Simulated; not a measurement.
For antifluorite Na2Se, PBEsol (PAW) gives:

- lattice constant a = 6.772 Å
- cohesive energy = 2.82 eV/atom
- band gap = 2.00 eV

Task: What does r²SCAN+rVV10 (PAW) give for the same quantities?

Result: 
- lattice constant a: 6.751 Å (decreases by 0.3 %)
- cohesive energy: 2.91 eV/atom (grows by 0.09 eV/atom)
- band gap: 2.63 eV (goes up by 0.63 eV)

Changes are worked out from the printed values.

Unless a cell is named, each level is at its own relaxed cell (PBEsol 25.88, r²SCAN+rVV10 25.64 Å³/atom).

Spin–orbit coupling is included only where a level's name says +SOC; with heavier elements it mostly lowers gaps and can invert bands. Density-functional gaps are differences of (generalised) Kohn–Sham levels.

The program's density-functional and Hartree–Fock values are scalar-relativistic unless marked +SOC, with PAW data made under PBE.
